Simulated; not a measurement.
Born–Oppenheimer molecular dynamics of H₄OSi (6 atoms, charge 0, multiplicity 1). It starts at the highest image of a converged band. Of that band: Beside the main top the profile has a ripple of under 15 meV (maxima at images 1, 4), which may be a very shallow well or noise. Neighbouring images differ by up to 2.1 eV, so the band resolves the path poorly. A vibrational analysis at the climbing image gives one clearly imaginary mode, 1476i cm⁻¹: a first-order saddle point.

Computed with RKS B3LYP-D4/def2-SVP.

* ensemble: NVE (velocity Verlet)
* time step: 0.5 fs
* steps asked: 200
* starting velocities drawn for: 300 K
* seed: 3856

Frames 5 fs apart, positions in Å, forces in eV/Å.

Velocities at 15.0 fs (Å/ps):

```
Si 1.65 -0.13 11.49
O -8.72 0.53 -4.35
H 8.49 6.15 -5.83
H -4.93 -9.76 -180.43
H 52.55 8.46 -31.37
H 36.33 -9.66 -33.33
```

```xyz
6
Properties=species:S:1:pos:R:3:forces:R:3 time_fs=15.0 energy_less_start_eV=-2.167 T=4488
Si 0.168 0.038 -0.309 2.52 0.11 4.38
O 0.625 0.211 1.549 -1.60 0.25 -3.24
H 0.754 -0.685 1.863 0.13 -0.45 0.22
H 1.731 -0.180 -0.596 -1.76 0.18 -0.91
H -0.556 1.300 -0.663 0.41 -0.18 -0.21
H -0.763 -1.124 -0.506 0.31 0.09 -0.23
6
Properties=species:S:1:pos:R:3:forces:R:3 time_fs=20.0 energy_less_start_eV=-2.298 T=4741
Si 0.190 0.038 -0.239 2.63 0.13 -0.64
O 0.572 0.213 1.502 -0.44 -1.19 -2.65
H 0.808 -0.677 1.853 -0.13 0.74 -0.13
H 1.474 -0.197 -1.468 -1.27 0.27 2.18
H -0.281 1.329 -0.817 -0.39 -0.07 0.61
H -0.580 -1.166 -0.669 -0.41 0.10 0.63
6
Properties=species:S:1:pos:R:3:forces:R:3 time_fs=25.0 energy_less_start_eV=-1.176 T=2575
Si 0.231 0.039 -0.175 -0.38 0.04 -5.68
O 0.511 0.203 1.417 0.79 -0.05 0.50
H 0.854 -0.582 1.850 0.14 -0.25 0.46
H 0.940 -0.157 -1.882 0.83 -0.03 2.43
H -0.088 1.341 -0.830 -0.75 0.12 1.11
H -0.482 -1.179 -0.687 -0.62 0.16 1.20
6
Properties=species:S:1:pos:R:3:forces:R:3 time_fs=30.0 energy_less_start_eV=-0.956 T=2149
Si 0.271 0.040 -0.158 -2.83 -0.26 -8.56
O 0.464 0.188 1.346 2.66 -0.07 5.98
H 0.897 -0.475 1.907 -0.28 0.23 0.02
H 0.586 -0.121 -1.740 2.11 -0.28 1.16
H -0.074 1.396 -0.600 -0.86 0.59 0.63
H -0.538 -1.170 -0.438 -0.80 -0.21 0.77
6
Properties=species:S:1:pos:R:3:forces:R:3 time_fs=35.0 energy_less_start_eV=-1.360 T=2930
Si 0.284 0.040 -0.203 -6.00 0.92 0.69
O 0.454 0.174 1.351 2.68 0.49 4.11
H 0.908 -0.357 2.007 0.02 -0.32 0.02
H 0.736 -0.165 -1.449 2.79 -0.75 -3.02
H -0.239 1.530 -0.239 0.05 -1.14 -0.81
H -0.746 -1.170 -0.035 0.45 0.80 -1.00
6
Properties=species:S:1:pos:R:3:forces:R:3 time_fs=40.0 energy_less_start_eV=-1.428 T=3060
Si 0.255 0.045 -0.254 -1.44 -0.34 1.75
O 0.483 0.168 1.416 1.47 0.72 0.13
H 0.925 -0.316 2.108 0.35 -0.61 -0.06
H 1.378 -0.319 -1.522 -1.52 0.58 1.93
H -0.406 1.448 -0.059 0.44 -0.69 -1.74
H -0.874 -1.017 0.150 0.70 0.34 -2.00
6
Properties=species:S:1:pos:R:3:forces:R:3 time_fs=45.0 energy_less_start_eV=-1.354 T=2922
Si 0.213 0.048 -0.290 3.81 -0.96 3.74
O 0.535 0.171 1.489 0.34 0.17 -1.68
H 0.990 -0.387 2.149 -0.18 0.00 -1.06
H 1.740 -0.364 -1.253 -2.71 0.73 1.25
H -0.497 1.263 -0.260 -0.24 1.92 -1.16
H -0.881 -0.826 -0.101 -1.02 -1.86 -1.10
6
Properties=species:S:1:pos:R:3:forces:R:3 time_fs=50.0 energy_less_start_eV=-2.299 T=4733
Si 0.194 0.044 -0.295 -2.21 0.68 4.15
O 0.589 0.179 1.533 -1.53 0.63 -3.11
H 1.055 -0.510 2.013 0.13 -0.46 -0.38
H 1.519 -0.250 -0.713 0.99 -0.29 -1.30
H -0.570 1.366 -0.720 1.26 -0.92 0.42
H -0.999 -0.945 -0.622 1.37 0.36 0.24
6
Properties=species:S:1:pos:R:3:forces:R:3 time_fs=55.0 energy_less_start_eV=-1.585 T=3357
Si 0.159 0.045 -0.267 -0.34 0.32 0.50
O 0.625 0.191 1.536 -1.73 -0.93 -2.11
H 1.102 -0.656 1.741 -0.51 1.00 -0.31
H 1.585 -0.209 -0.435 0.45 -0.36 -1.40
H -0.396 1.331 -1.094 0.78 -0.99 1.58
H -0.872 -1.039 -1.085 1.34 0.97 1.75
6
Properties=species:S:1:pos:R:3:forces:R:3 time_fs=60.0 energy_less_start_eV=-0.874 T=1989
Si 0.118 0.050 -0.230 5.76 -0.78 0.54
O 0.632 0.194 1.505 -2.65 -0.39 -2.35
H 1.086 -0.656 1.421 0.65 -0.05 0.82
H 1.891 -0.279 -0.505 -2.37 0.16 -0.28
H -0.054 1.124 -1.144 -0.53 1.95 0.17
H -0.464 -0.944 -1.167 -0.85 -0.89 1.11
6
Properties=species:S:1:pos:R:3:forces:R:3 time_fs=65.0 energy_less_start_eV=-1.277 T=2766
Si 0.122 0.052 -0.191 4.82 1.29 -1.78
O 0.603 0.188 1.440 -1.26 -1.20 -0.76
H 1.177 -0.601 1.292 0.30 0.64 1.27
H 1.681 -0.315 -0.655 -1.21 0.21 0.18
H 0.191 1.258 -1.089 -0.94 0.22 0.81
H -0.235 -1.062 -1.017 -1.72 -1.16 0.28
6
Properties=species:S:1:pos:R:3:forces:R:3 time_fs=70.0 energy_less_start_eV=-1.457 T=3121
Si 0.162 0.062 -0.165 -1.53 -0.11 -4.21
O 0.556 0.166 1.367 1.00 -0.57 3.25
H 1.345 -0.419 1.443 -0.65 0.61 0.57
H 1.293 -0.329 -0.812 3.31 -0.76 -1.43
H 0.209 1.484 -0.879 -1.29 -1.14 0.78
H -0.392 -1.386 -0.774 -0.85 1.97 1.04
```

Of the whole run (100 fs, mean temperature of the second half 3368 K): The conserved energy stayed within 1.2 meV per atom of its start (net change 0.013 meV per atom), so the integration is sound. The kinetic energy rose, since the run started high on the potential surface and went downhill. A run of 0.1 ps of so small a system gives no equilibrium averages. The orbitals stay closed-shell, which can raise the energy where a bond breaks towards radicals; this wasn't checked here.

The run took 4.3 min on 1 thread of AMD EPYC 7R43 64-Core Processor (Zen 3), on a shared host, peak memory 0.11 GiB.
